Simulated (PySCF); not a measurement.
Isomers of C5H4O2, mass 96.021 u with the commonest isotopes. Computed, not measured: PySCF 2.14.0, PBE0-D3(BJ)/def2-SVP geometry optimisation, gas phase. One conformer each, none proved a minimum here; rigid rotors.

Question: Order these by radius of gyration √(Σ m r²/M), smallest first.
A. `[CH3:1][c:2]1[c:3]([CH:4]=[O:5])[c:6]1=[O:7]` with C2–C3–C4–O5 0°
B. `c1c(=O)ccoc1` (pyranone)
C. 2H-pyran-2-one, `O=C1C=CC=CO1`
D. 4-cyclopentene-1,3-dione, `O=C1C=CC(=O)C1`

Answer: C (1.656 Å), B (1.681 Å), D (1.775 Å), A (1.964 Å).

Question: Order these by dipole moment, largest first.
A. `[CH2:1]=[C:2]1[CH:3]=[C:4]1[O:5][CH:6]=[O:7]` with C3–C4–O5–C6 -1°, C4–O5–C6–O7 0°
B. `[CH3:1][c:2]1[c:3]([CH:4]=[O:5])[c:6]1=[O:7]` with C2–C3–C4–O5 0°
C. `O=C1C=CC=CO1` (2H-pyran-2-one)
D. 4-cyclopentene-1,3-dione, `O=C1C=CC(=O)C1`
E. `O=c1ccocc1` (pyranone)

Answer: C (4.49 D), E (3.80 D), B (2.34 D), A (1.69 D), D (1.54 D).

Question: Order these by rotational constant C, smallest first.
A. pyranone, `O=c1ccocc1`
B. 2H-pyran-2-one (`c1cc(=O)occ1`)
C. 4-cyclopentene-1,3-dione, `C1(=O)CC(C=C1)=O`
D. `[CH3:1][c:2]1[c:3]([CH:4]=[O:5])[c:6]1=[O:7]` with C2–C3–C4–O5 0°

Answer: D (1370 MHz), C (1679 MHz), A (1862 MHz), B (1920 MHz).

```csv
SMILES,point group,Ia (u·Å²),Ib (u·Å²),Ic (u·Å²),κ,μa (D),μb (D),μc (D)
Cc1c(C=O)c1=O,Cs,126.74,245.20,368.81,-0.47,0.98,2.12,0.00
O=c1ccocc1,C2v,85.56,185.88,271.44,-0.58,3.80,0.00,0.01
C=C1C=C1OC=O,Cs,51.81,317.25,369.05,-0.95,1.59,0.55,0.01
O=c1cccco1,Cs,88.03,175.21,263.25,-0.50,4.44,0.69,0.00
O=C1C=CC(=O)C1,C2v,75.31,228.81,300.97,-0.79,0.00,1.54,0.00
```

Timing: 5 timed runs behind this (PBE0-D3(BJ)/def2-SVP geometry optimisation; inputs of 11 atoms) needed 16 s to 1.8 min of wall time each (median 30 s), on one thread of Arm Neoverse V2 (where recorded). Some hosts were shared, so the times are rough.
